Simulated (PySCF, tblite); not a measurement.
# C₃H₆NS−: tautomers, NMR shifts, electronic excitations

Wanted: tautomers, NMR shifts, electronic excitations for C₃H₆NS− (`N=CCC[S-]`).

Computed with tblite 0.8.0 and PySCF 2.14.0 and routines of our own; the level stands in each step. Atoms count from 0.

## 1. The system as given

11 atoms, charge -1, multiplicity 1; geometry from: start built from the parent or by distance geometry.

## 2. Relaxing the molecule with GFN2-xTB

Job settings and geometry (Å):

```
{"job": {"kind": "relax", "xc": "GFN2-xTB", "basis": "xTB"}, "charge": -1, "multiplicity": 1}
N     -2.110800     0.411700     0.627700
C     -1.176500    -0.381400     0.289000
C      0.008400    -0.004500    -0.565400
C      1.291300    -0.069300     0.206900
S      2.695300     0.313900    -0.865000
H     -1.950300     1.334100     0.201900
H     -1.183300    -1.420100     0.678200
H      0.007100    -0.686500    -1.409400
H     -0.164700     1.006300    -0.963400
H      1.219500     0.592700     1.092300
H      1.375000    -1.091700     0.655200
```

Launch:

```console
$ OMP_NUM_THREADS=1 python redox_run.py task.json out
```

This one command runs all jobs of the session in turn.

What it wrote:

```text
step      E/eV     max force
  0    -430.47006    1.819
  1    -430.53259    0.506
  2    -430.55251    0.409
  3    -430.56619    0.488
  4    -430.57904    0.381
  5    -430.58598    0.261
  6    -430.58943    0.232
  7    -430.59325    0.199
  8    -430.59660    0.168
  9    -430.59875    0.126
 10    -430.60007    0.100
 11    -430.60112    0.115
 12    -430.60200    0.091
 13    -430.60259    0.063
 14    -430.60301    0.061
 15    -430.60345    0.087
 16    -430.60390    0.089
 17    -430.60419    0.047
 18    -430.60432    0.025
 19    -430.60439    0.022
 20    -430.60447    0.032
 21    -430.60457    0.030
 22    -430.60468    0.030
 23    -430.60481    0.032
 24    -430.60499    0.042
 25    -430.60525    0.049
 26    -430.60557    0.050
 27    -430.60590    0.062
 28    -430.60623    0.062
 29    -430.60659    0.052
 30    -430.60697    0.055
 31    -430.60728    0.045
 32    -430.60748    0.034
 33    -430.60760    0.032
 34    -430.60771    0.033
 35    -430.60782    0.031
 36    -430.60795    0.030
 37    -430.60810    0.039
 38    -430.60824    0.035
 39    -430.60834    0.027
 40    -430.60841    0.027
 41    -430.60847    0.023
 42    -430.60856    0.034
 43    -430.60867    0.036
 44    -430.60877    0.031
 45    -430.60884    0.025
 46    -430.60891    0.025
 47    -430.60897    0.030
 48    -430.60902    0.021
 49    -430.60905    0.013
 50    -430.60906    0.009
```

The steps of the relaxation: (not every step is listed)

```
step  energy from step 0 (eV)  largest force (eV/Å)
   0                   0.0000                1.8189
   1                  -0.0625                0.5063
   2                  -0.0824                0.4093
   3                  -0.0961                0.4880
   4                  -0.1090                0.3813
   5                  -0.1159                0.2606
   6                  -0.1194                0.2317
   7                  -0.1232                0.1990
   8                  -0.1265                0.1683
  11                  -0.1311                0.1148
  14                  -0.1329                0.0605
  17                  -0.1341                0.0469
  20                  -0.1344                0.0317
  23                  -0.1347                0.0323
  26                  -0.1355                0.0496
  29                  -0.1365                0.0522
  32                  -0.1374                0.0338
  35                  -0.1378                0.0314
  38                  -0.1382                0.0346
  41                  -0.1384                0.0234
  44                  -0.1387                0.0314
  45                  -0.1388                0.0248
  46                  -0.1388                0.0252
  47                  -0.1389                0.0304
  48                  -0.1390                0.0206
  49                  -0.1390                0.0135
  50                  -0.1390                0.0091
```

Close pairs (by a distance rule), those that changed most:

| bond | before (Å) | after (Å) | change (Å) |
| --- | --- | --- | --- |
| C2–C3 | 1.499 | 1.556 | +0.057 |
| C1–C2 | 1.509 | 1.477 | -0.032 |
| C3–H10 | 1.120 | 1.097 | -0.022 |
| C1–H6 | 1.109 | 1.090 | -0.019 |
| C3–S4 | 1.807 | 1.790 | -0.018 |
| C3–H9 | 1.108 | 1.097 | -0.010 |
| C2–H7 | 1.085 | 1.092 | +0.007 |
| C2–H8 | 1.100 | 1.094 | -0.006 |

The final coordinates are the input of the step that follows.

## 3. Harmonic vibrations with GFN2-xTB

Job settings and geometry (Å):

```
{"job": {"kind": "ir", "xc": "GFN2-xTB", "basis": "xTB"}, "charge": -1, "multiplicity": 1}
N     -2.056636     0.434657     0.719759
C     -1.193859    -0.368302     0.238128
C     -0.033821    -0.062960    -0.623594
C      1.273126    -0.066240     0.220672
S      2.693374     0.391459    -0.767773
H     -1.919121     1.394015     0.391276
H     -1.284711    -1.401142     0.574958
H      0.084321    -0.812099    -1.409716
H     -0.134550     0.923088    -1.086732
H      1.161066     0.642311     1.051203
H      1.421657    -1.069444     0.639891
```

What it wrote:

```text
mode    cm-1     km/mol
  1      83.1     11.82
  2      87.9      7.43
  3     227.4     20.85
  4     293.5      0.64
  5     474.5      6.72
  6     698.9     17.64
  7     769.1     32.84
  8     788.4      0.82
  9     952.6     61.41
 10     961.0      3.10
 11    1035.2     29.07
 12    1049.5      7.35
 13    1095.4      5.67
 14    1207.5     11.04
 15    1238.1     65.26
 16    1252.4     93.47
 17    1281.5      4.00
 18    1372.1     35.11
 19    1472.1     23.15
 20    1481.5      6.40
 21    1657.1   1032.00
 22    2845.9     65.33
 23    2882.0     68.24
 24    2950.5      4.60
 25    2962.6     95.21
 26    2964.6    106.89
 27    3265.5     60.08
ZPE 223.402  H(298)-E 241.857  G(298)-E 144.745 kJ/mol  S 325.71 J/(mol K)
```

Which atoms move in the most intense modes:

```csv
cm⁻¹,km/mol,atoms
953,61.4,"C2 46 %, C3 41 %"
1238,65.3,"H10 36 %, H6 14 %, H5 13 %, C2 12 %"
1252,93.5,"H9 40 %, H7 24 %, H8 11 %"
1657,1032.0,"C1 61 %, N0 34 %"
2846,65.3,"H10 47 %, H9 43 %"
2882,68.2,"H9 50 %, H10 46 %"
2963,95.2,"H8 45 %, H6 25 %, H7 25 %"
2965,106.9,"H7 52 %, H6 41 %"
```

## 4. Optimising the geometry at PBE0-D3(BJ)/def2-SVPD

Settings changed since step 3:

```diff
@@ -1,2 +1,2 @@
-{"job": {"kind": "ir", "xc": "GFN2-xTB", "basis": "xTB"}, "charge": -1, "multiplicity": 1}
+{"job": {"xc": "PBE0", "basis": "def2-SVPD", "d3": "d3bj", "grid": 1, "kind": "geom"}, "charge": -1, "multiplicity": 1}
 N     -2.056636     0.434657     0.719759
```

What it wrote:

```text
step   0  E = -570.31664541  max force = 0.012826
step   1  E = -570.31862637  max force = 0.001630
step   2  E = -570.31877521  max force = 0.000542
step   3  E = -570.31883208  max force = 0.000386
step   4  E = -570.31884017  max force = 0.000172
optimisation converged
```

Run time: 33 s. Hardware: 1 thread of Arm Neoverse V1, shared host.

The steps of the relaxation:

```
step  energy from step 0 (eV)  largest force component (eV/Å)
   0                   0.0000                          0.6595
   1                  -0.0539                          0.0838
   2                  -0.0580                          0.0279
   3                  -0.0595                          0.0198
   4                  -0.0597                          0.0088
```

Distances of close pairs at the start and the end, largest changes first:

```
  bond  before (Å)  after (Å)  change (Å)
 C3–S4       1.790      1.820      +0.030
 C2–C3       1.556      1.535      -0.021
 C1–H6       1.090      1.105      +0.015
 C1–C2       1.477      1.492      +0.015
 C2–H7       1.092      1.104      +0.012
C3–H10       1.097      1.106      +0.008
 C2–H8       1.094      1.102      +0.008
 C3–H9       1.097      1.105      +0.008
```

The end geometry stands in the next job.

```
                         at the end point                 value
  point group (found at 0.08 Å tolerance)                    C1
rotational constants (GHz, main isotopes)  20.572, 1.440, 1.415
```

## 5. Single point (C₃H₆NS−): M06-2X/ma-def2-TZVP

Geometry: PBE0-D3(BJ)/def2-SVPD.

Job settings and geometry (Å):

```
{"job": {"kind": "sp", "xc": "M06-2X", "basis": "ma-def2-TZVP", "grid": 3}, "charge": -1, "multiplicity": 1}
N     -2.213984     0.436655     0.528769
C     -1.209307    -0.303011     0.269029
C      0.004046     0.025145    -0.535169
C      1.315882    -0.145423     0.243209
S      2.785274     0.232449    -0.762270
H     -2.086562     1.348455     0.077992
H     -1.223359    -1.315764     0.711815
H      0.054785    -0.645347    -1.411039
H     -0.059811     1.054389    -0.924043
H      1.273878     0.505014     1.135814
H      1.359904    -1.184062     0.619744
```

What it wrote:

```text
coarse grid: 41808 points
cycle   1  E = -570.7734025470  dE =  4.902e-01  |g| = 5.172e-01  |ddm| = 2.435e+00
cycle   2  E = -570.7674781646  dE =  5.924e-03  |g| = 6.184e-01  |ddm| = 4.208e+00
cycle   3  E = -570.8683164198  dE = -1.008e-01  |g| = 7.398e-02  |ddm| = 3.449e+00
cycle   4  E = -570.8691909128  dE = -8.745e-04  |g| = 4.947e-02  |ddm| = 2.899e-01
cycle   5  E = -570.8697510583  dE = -5.601e-04  |g| = 7.804e-03  |ddm| = 1.002e-01
cycle   6  E = -570.8697670960  dE = -1.604e-05  |g| = 3.236e-03  |ddm| = 4.286e-02
cycle   7  E = -570.8697699620  dE = -2.866e-06  |g| = 6.936e-04  |ddm| = 8.084e-03
final grid: 133984 points
cycle   8  E = -570.8701695535  dE = -8.156e-06  |g| = 2.371e-03  |ddm| = 3.162e-02
cycle   9  E = -570.8701696061  dE = -5.270e-08  |g| = 2.212e-03  |ddm| = 8.247e-03
cycle  10  E = -570.8701707406  dE = -1.134e-06  |g| = 3.023e-04  |ddm| = 2.934e-03
cycle  11  E = -570.8701707613  dE = -2.074e-08  |g| = 1.324e-04  |ddm| = 7.387e-04
cycle  12  E = -570.8701707652  dE = -3.845e-09  |g| = 4.784e-05  |ddm| = 3.410e-04
converged SCF energy = -570.8701707652
```

It took 21 s on 1 thread of Arm Neoverse V1, shared host; peak memory 0.68 GiB.

## 6. Single point (C3H6NS−): M06-2X/ma-def2-TZVP in methanol

Geometry: PBE0-D3(BJ)/def2-SVPD.

Settings changed since step 5:

```diff
@@ -1,2 +1,2 @@
-{"job": {"kind": "sp", "xc": "M06-2X", "basis": "ma-def2-TZVP", "grid": 3}, "charge": -1, "multiplicity": 1}
+{"job": {"kind": "sp", "xc": "M06-2X", "basis": "ma-def2-TZVP", "grid": 3, "solvent": "methanol"}, "charge": -1, "multiplicity": 1}
 N     -2.213984     0.436655     0.528769
```

What it wrote:

```text
final grid: 133984 points
cycle   1  E = -570.9685586459  dE = -4.972e-03  |g| = 4.123e-02  |ddm| = 1.118e+00
cycle   2  E = -570.9688903691  dE = -3.317e-04  |g| = 3.876e-02  |ddm| = 2.302e-01
cycle   3  E = -570.9692494721  dE = -3.591e-04  |g| = 6.794e-03  |ddm| = 5.246e-02
cycle   4  E = -570.9692620783  dE = -1.261e-05  |g| = 4.996e-03  |ddm| = 2.696e-02
cycle   5  E = -570.9692687993  dE = -6.721e-06  |g| = 8.228e-04  |ddm| = 1.299e-02
cycle   6  E = -570.9692690572  dE = -2.578e-07  |g| = 1.731e-04  |ddm| = 4.015e-03
cycle   7  E = -570.9692690684  dE = -1.127e-08  |g| = 6.883e-05  |ddm| = 1.099e-03
cycle   8  E = -570.9692690706  dE = -2.169e-09  |g| = 1.799e-05  |ddm| = 5.173e-04
converged SCF energy = -570.9692690706
```

Wall time 22 s (1 thread of Arm Neoverse V1, shared host); peak memory 0.69 GiB.

## 7. Single point (C₃H₆NS−): M06-2X/ma-def2-TZVP in toluene

Geometry: PBE0-D3(BJ)/def2-SVPD.

Settings changed since step 6:

```diff
@@ -1,2 +1,2 @@
-{"job": {"kind": "sp", "xc": "M06-2X", "basis": "ma-def2-TZVP", "grid": 3, "solvent": "methanol"}, "charge": -1, "multiplicity": 1}
+{"job": {"kind": "sp", "xc": "M06-2X", "basis": "ma-def2-TZVP", "grid": 3, "solvent": "toluene"}, "charge": -1, "multiplicity": 1}
 N     -2.213984     0.436655     0.528769
```

What it wrote:

```text
final grid: 133984 points
cycle   1  E = -570.9257496954  dE = -1.367e-03  |g| = 2.413e-02  |ddm| = 7.130e-01
cycle   2  E = -570.9258167553  dE = -6.706e-05  |g| = 2.331e-02  |ddm| = 1.156e-01
cycle   3  E = -570.9259529130  dE = -1.362e-04  |g| = 3.392e-03  |ddm| = 3.131e-02
cycle   4  E = -570.9259550528  dE = -2.140e-06  |g| = 2.260e-03  |ddm| = 1.003e-02
cycle   5  E = -570.9259562514  dE = -1.199e-06  |g| = 4.115e-04  |ddm| = 5.105e-03
cycle   6  E = -570.9259563053  dE = -5.386e-08  |g| = 9.875e-05  |ddm| = 1.869e-03
cycle   7  E = -570.9259563084  dE = -3.117e-09  |g| = 2.911e-05  |ddm| = 4.607e-04
converged SCF energy = -570.9259563084
```

Run time: 20 s. Hardware: 1 thread of Arm Neoverse V1, shared host; peak memory 0.69 GiB.

## 8. Relaxing the molecule with GFN2-xTB

This step treats C3H6NS−, `N/C=C\C[S-]`.

Job settings and geometry (Å):

```
{"job": {"kind": "relax", "xc": "GFN2-xTB", "basis": "xTB"}, "charge": -1, "multiplicity": 1}
N     -1.540000     0.765700    -0.353600
C     -0.839500    -0.329200    -0.739300
C      0.351200    -0.761800    -0.193300
C      1.067000    -0.136400     0.946800
S      2.423100     0.835200     0.257800
H     -1.866800     1.284900    -1.180200
H     -0.946200     1.386400     0.196800
H     -1.250200    -0.860800    -1.554600
H      0.815000    -1.637000    -0.636400
H      0.382600     0.431800     1.603900
H      1.414600    -0.973300     1.600100
```

What it wrote:

```text
step      E/eV     max force
  0    -430.03466    4.369
  1    -430.12141    3.440
  2    -430.20566    0.465
  3    -430.21649    0.345
  4    -430.23430    0.292
  5    -430.24175    0.182
  6    -430.24436    0.138
  7    -430.24610    0.135
  8    -430.24811    0.123
  9    -430.25031    0.143
 10    -430.25221    0.124
 11    -430.25362    0.107
 12    -430.25478    0.114
 13    -430.25570    0.102
 14    -430.25634    0.090
 15    -430.25673    0.059
 16    -430.25700    0.046
 17    -430.25730    0.074
 18    -430.25769    0.086
 19    -430.25807    0.062
 20    -430.25839    0.059
 21    -430.25867    0.059
 22    -430.25898    0.064
 23    -430.25934    0.068
 24    -430.25971    0.054
 25    -430.26000    0.054
 26    -430.26019    0.044
 27    -430.26037    0.042
 28    -430.26054    0.043
 29    -430.26069    0.034
 30    -430.26081    0.030
 31    -430.26095    0.037
 32    -430.26111    0.042
 33    -430.26130    0.049
 34    -430.26152    0.041
 35    -430.26175    0.038
 36    -430.26197    0.038
 37    -430.26216    0.043
 38    -430.26231    0.031
 39    -430.26241    0.023
 40    -430.26247    0.017
 41    -430.26251    0.017
 42    -430.26254    0.018
 43    -430.26259    0.021
 44    -430.26264    0.022
 45    -430.26270    0.021
 46    -430.26278    0.023
 47    -430.26289    0.028
 48    -430.26304    0.042
 49    -430.26327    0.063
 50    -430.26365    0.085
 51    -430.26429    0.095
 52    -430.26537    0.122
 53    -430.26713    0.184
 54    -430.27036    0.256
 55    -430.27760    0.715
 56    -430.28183    0.791
 57    -430.01146    2.422
 58    -430.32917    0.360
 59    -430.33524    0.841
 60    -430.36687    0.323
 61    -430.38861    0.259
 62    -430.39967    0.356
 63    -430.40995    0.351
 64    -430.41331    0.238
 65    -430.41877    0.185
 66    -430.42086    0.156
 67    -430.42297    0.143
 68    -430.42418    0.143
 69    -430.42494    0.126
 70    -430.42550    0.068
 71    -430.42584    0.058
 72    -430.42596    0.038
 73    -430.42604    0.022
 74    -430.42609    0.017
 75    -430.42613    0.018
 76    -430.42619    0.018
 77    -430.42623    0.016
 78    -430.42627    0.021
 79    -430.42631    0.020
 80    -430.42636    0.017
 81    -430.42641    0.020
 82    -430.42646    0.020
 83    -430.42651    0.026
 84    -430.42659    0.026
 85    -430.42666    0.020
 86    -430.42671    0.012
 87    -430.42673    0.006
```

Along the way: (not every step is listed) (the energy doesn't fall at every step)

```
step  energy from step 0 (eV)  largest force (eV/Å)
   0                   0.0000                4.3687
   1                  -0.0868                3.4399
   2                  -0.1710                0.4654
   3                  -0.1818                0.3453
   4                  -0.1996                0.2920
   5                  -0.2071                0.1818
   6                  -0.2097                0.1379
   7                  -0.2114                0.1353
   8                  -0.2135                0.1233
  15                  -0.2221                0.0594
  22                  -0.2243                0.0644
  29                  -0.2260                0.0335
  36                  -0.2273                0.0377
  43                  -0.2279                0.0210
  50                  -0.2290                0.0847
  57                   0.0232                2.4219
  64                  -0.3787                0.2375
  71                  -0.3912                0.0577
  78                  -0.3916                0.0211
  82                  -0.3918                0.0201
  83                  -0.3919                0.0259
  84                  -0.3919                0.0264
  85                  -0.3920                0.0203
  86                  -0.3921                0.0121
  87                  -0.3921                0.0062
```

Close pairs (by a distance rule), those that changed most:

```csv
bond,before (Å),after (Å),change (Å)
C1–C2,1.380,1.334,-0.045
C1–H7,1.056,1.090,+0.034
N0–C1,1.356,1.388,+0.032
N0–H6,1.020,1.050,+0.030
C3–S4,1.805,1.827,+0.022
C3–H10,1.117,1.098,-0.019
N0–H5,1.029,1.014,-0.016
C2–C3,1.484,1.497,+0.012
```

The next job starts from the end point, and lists it.

## 9. Harmonic vibrations with GFN2-xTB

Job settings and geometry (Å):

```
{"job": {"kind": "ir", "xc": "GFN2-xTB", "basis": "xTB"}, "charge": -1, "multiplicity": 1}
N     -1.265263     0.944193    -0.502148
C     -0.820906    -0.347323    -0.750745
C      0.180386    -0.920471    -0.080449
C      1.014574    -0.223228     0.948061
S      1.466321     1.496567     0.529519
H     -1.596390     1.417565    -1.335079
H     -0.459743     1.462393    -0.072344
H     -1.372570    -0.905213    -1.507911
H      0.436730    -1.952802    -0.297813
H      0.480589    -0.185540     1.910326
H      1.947121    -0.780801     1.106656
```

What it wrote:

```text
mode    cm-1     km/mol
  1     111.2      8.65
  2     253.2     33.78
  3     312.8      0.52
  4     411.1      2.89
  5     476.5     49.05
  6     644.4      3.58
  7     686.8     16.62
  8     745.0     10.41
  9     846.5      3.86
 10     883.1      3.29
 11     958.5    307.49
 12     986.3      1.67
 13    1115.1     20.15
 14    1146.1     23.99
 15    1171.1      4.50
 16    1242.1     38.08
 17    1285.9     16.42
 18    1363.9     27.12
 19    1463.9      5.84
 20    1491.7     55.93
 21    1705.4    109.95
 22    2685.5    858.40
 23    2806.9     88.13
 24    2871.1     94.59
 25    2934.9     97.20
 26    2992.3    198.82
 27    3377.7     42.70
ZPE 221.126  H(298)-E 238.413  G(298)-E 144.570 kJ/mol  S 314.75 J/(mol K)
```

Which atoms move in the most intense modes:

| cm⁻¹ | km/mol | atoms |
| --- | --- | --- |
| 958 | 307.5 | H6 48 %, N0 22 %, H5 22 % |
| 1492 | 55.9 | H6 50 %, H5 31 % |
| 1705 | 110.0 | C1 50 %, C2 40 % |
| 2686 | 858.4 | H6 92 % |
| 2807 | 88.1 | H9 84 % |
| 2871 | 94.6 | H10 85 % |
| 2935 | 97.2 | H7 88 % |
| 2992 | 198.8 | H8 88 % |

## 10. Relaxing the molecule at PBE0-D3(BJ)/def2-SVPD

This step treats C3H6NS−, `N/C=C\C[S-]`.

Settings changed since step 9:

```diff
@@ -1,2 +1,2 @@
-{"job": {"kind": "ir", "xc": "GFN2-xTB", "basis": "xTB"}, "charge": -1, "multiplicity": 1}
+{"job": {"xc": "PBE0", "basis": "def2-SVPD", "d3": "d3bj", "grid": 1, "kind": "geom"}, "charge": -1, "multiplicity": 1}
 N     -1.265263     0.944193    -0.502148
```

What it wrote:

```text
step   0  E = -570.31633536  max force = 0.012852
step   1  E = -570.31931226  max force = 0.002341
step   2  E = -570.31938285  max force = 0.000735
step   3  E = -570.31939027  max force = 0.000238
optimisation converged
```

Wall time 26 s (1 thread of Arm Neoverse V1, shared host); peak memory 0.63 GiB.

Along the way:

| step | energy from step 0 (eV) | largest force component (eV/Å) |
| --- | --- | --- |
| 0 | 0.0000 | 0.6609 |
| 1 | -0.0810 | 0.1204 |
| 2 | -0.0829 | 0.0378 |
| 3 | -0.0831 | 0.0122 |

Close pairs (by a distance rule), those that changed most:

| bond | before (Å) | after (Å) | change (Å) |
| --- | --- | --- | --- |
| C3–S4 | 1.827 | 1.849 | +0.022 |
| C1–C2 | 1.334 | 1.346 | +0.012 |
| N0–H6 | 1.050 | 1.040 | -0.010 |
| C2–H8 | 1.086 | 1.095 | +0.009 |
| C2–C3 | 1.497 | 1.503 | +0.007 |
| C3–H9 | 1.101 | 1.107 | +0.006 |
| C1–H7 | 1.090 | 1.096 | +0.006 |
| C3–H10 | 1.098 | 1.102 | +0.004 |

The end geometry stands in the next job.

```csv
at the end point,value
point group (found at 0.08 Å tolerance),C1
"rotational constants (GHz, main isotopes)","6.738, 2.828, 2.129"
```

## 11. Single point (C3H6NS−, N/C=C\C[S-]): M06-2X/ma-def2-TZVP

Geometry: PBE0-D3(BJ)/def2-SVPD.

Job settings and geometry (Å):

```
{"job": {"kind": "sp", "xc": "M06-2X", "basis": "ma-def2-TZVP", "grid": 3}, "charge": -1, "multiplicity": 1}
N     -1.303172     0.923320    -0.503871
C     -0.815204    -0.354904    -0.749066
C      0.231578    -0.900754    -0.101707
C      1.034187    -0.204063     0.961680
S      1.624896     1.498225     0.545927
H     -1.710269     1.360267    -1.321874
H     -0.539517     1.510707    -0.112804
H     -1.351598    -0.936488    -1.507507
H      0.499939    -1.927500    -0.371186
H      0.425908    -0.140839     1.884407
H      1.904834    -0.829960     1.215022
```

What it wrote:

```text
coarse grid: 41808 points
cycle   1  E = -570.7764446203  dE =  5.676e-01  |g| = 4.865e-01  |ddm| = 2.526e+00
cycle   2  E = -570.7856948655  dE = -9.250e-03  |g| = 5.113e-01  |ddm| = 1.109e+01
cycle   3  E = -570.8656926277  dE = -8.000e-02  |g| = 5.453e-02  |ddm| = 8.491e+00
cycle   4  E = -570.8662137049  dE = -5.211e-04  |g| = 3.398e-02  |ddm| = 3.341e-01
cycle   5  E = -570.8664776231  dE = -2.639e-04  |g| = 1.142e-02  |ddm| = 1.274e-01
cycle   6  E = -570.8665144265  dE = -3.680e-05  |g| = 3.348e-03  |ddm| = 7.514e-02
cycle   7  E = -570.8665180578  dE = -3.631e-06  |g| = 7.647e-04  |ddm| = 3.002e-02
final grid: 133984 points
cycle   8  E = -570.8669954328  dE = -7.722e-06  |g| = 2.423e-03  |ddm| = 5.387e-02
cycle   9  E = -570.8669956438  dE = -2.111e-07  |g| = 2.035e-03  |ddm| = 1.148e-02
cycle  10  E = -570.8669966282  dE = -9.844e-07  |g| = 2.648e-04  |ddm| = 1.047e-02
cycle  11  E = -570.8669966467  dE = -1.844e-08  |g| = 1.132e-04  |ddm| = 1.757e-03
cycle  12  E = -570.8669966502  dE = -3.518e-09  |g| = 4.267e-05  |ddm| = 7.187e-04
converged SCF energy = -570.8669966502
```

Wall time 22 s (1 thread of Arm Neoverse V1, shared host); peak memory 0.66 GiB.

(Continued in part 2 of 2.)
